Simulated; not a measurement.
A nudged elastic band was laid between two geometries of C3H4F2 (9 atoms, charge 0, multiplicity 1).

Computed with an electronic-structure code, RHF/def2-SVP.

```json
{
  "movable images": "5",
  "climbing image": "yes",
  "spring": "5.0 eV/Å²",
  "optimiser": "quadratic models (default)",
  "start path": "through a guess of the saddle point",
  "force threshold": "0.03 eV/Å",
  "iteration limit": "60",
  "end points": "relaxed"
}
```

Image 0:

```xyz
9
Properties=species:S:1:pos:R:3
C -0.087 -0.908 -0.709
C 0.462 0.201 0.116
F 1.785 0.306 0.070
C -0.191 1.062 0.864
F -1.511 1.021 0.963
H -1.171 -0.944 -0.630
H 0.328 -1.860 -0.376
H 0.192 -0.767 -1.754
H 0.281 1.844 1.439
```

Image 6:

```xyz
9
Properties=species:S:1:pos:R:3
C -0.087 -0.908 -0.709
C 0.461 0.200 0.116
F 1.785 0.306 0.070
C -0.191 1.062 0.864
F -1.511 1.022 0.963
H 0.194 -0.768 -1.754
H 0.327 -1.861 -0.374
H -1.171 -0.943 -0.632
H 0.281 1.843 1.439
```

Question: What changes between the two ends?

Answer: No bond is made or broken.  The two ends are copies of one structure, up to a mirror image or an exchange of like atoms.

Question: What energy profile does the band end with?

Answer: The run converged. The highest image is number 4 of 0 to 6, 5.42 eV above the ends, which have the same energy within 2 meV. Neighbouring images differ by up to 5.3 eV, so the band resolves the path poorly. A vibrational analysis at the climbing image gives one clearly imaginary mode, 1442i cm⁻¹: a first-order saddle point.

```json
{"image": "0", "path coordinate (Å)": "0.00", "energy (eV)": "0.00"}
{"image": "1", "path coordinate (Å)": "0.93", "energy (eV)": "0.06"}
{"image": "2", "path coordinate (Å)": "1.87", "energy (eV)": "0.08"}
{"image": "3", "path coordinate (Å)": "2.80", "energy (eV)": "1.72"}
{"image": "4", "path coordinate (Å)": "3.73", "energy (eV)": "5.42"}
{"image": "5", "path coordinate (Å)": "5.18", "energy (eV)": "0.09"}
{"image": "6", "path coordinate (Å)": "6.63", "energy (eV)": "0.00"}
```

Question: What is the geometry of the highest image?

Answer: 
```xyz
9
Properties=species:S:1:pos:R:3
C 0.087 -1.195 -0.323
C 0.570 0.045 0.312
F 1.859 -0.036 0.579
C -0.080 1.127 0.695
F -1.390 1.208 0.396
H -0.897 -1.165 -1.127
H 0.668 -1.391 -1.229
H -1.055 -0.603 -0.555
H 0.326 1.964 1.235
```

The band took 29 iterations and of the order of 3 core-minutes.

The run took 3.3 min on 1 thread of Intel(R) Xeon(R) Platinum 8488C (Sapphire Rapids), with other jobs on the host, peak memory 0.19 GiB.
